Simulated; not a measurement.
For hexagonal-diamond Si (model structure), PBEsol (PAW) gives:

```
Item                  Result
-------------------  -------
lattice parameter a  3.825 Å
lattice parameter c  6.324 Å
```

Q: What does r²SCAN (PAW) give for the same quantities?

A: 
- lattice constant a: 3.832 Å (goes up by 0.2 %)
- lattice parameter c: 6.342 Å (grows by 0.3 %)

Changes are worked out from the printed values.

Unless a cell is named, each level is at its own relaxed cell (PBEsol 20.03, r²SCAN 20.16 Å³/atom).

The program's density-functional and Hartree–Fock values are scalar-relativistic unless marked +SOC, with PAW data made under PBE.

A model structure was made by putting elements into a prototype or built by hand; it is no filed structure, need not be a known phase, and can be a saddle point held by its symmetry.

The program is a quantum-chemistry and plane-wave code.
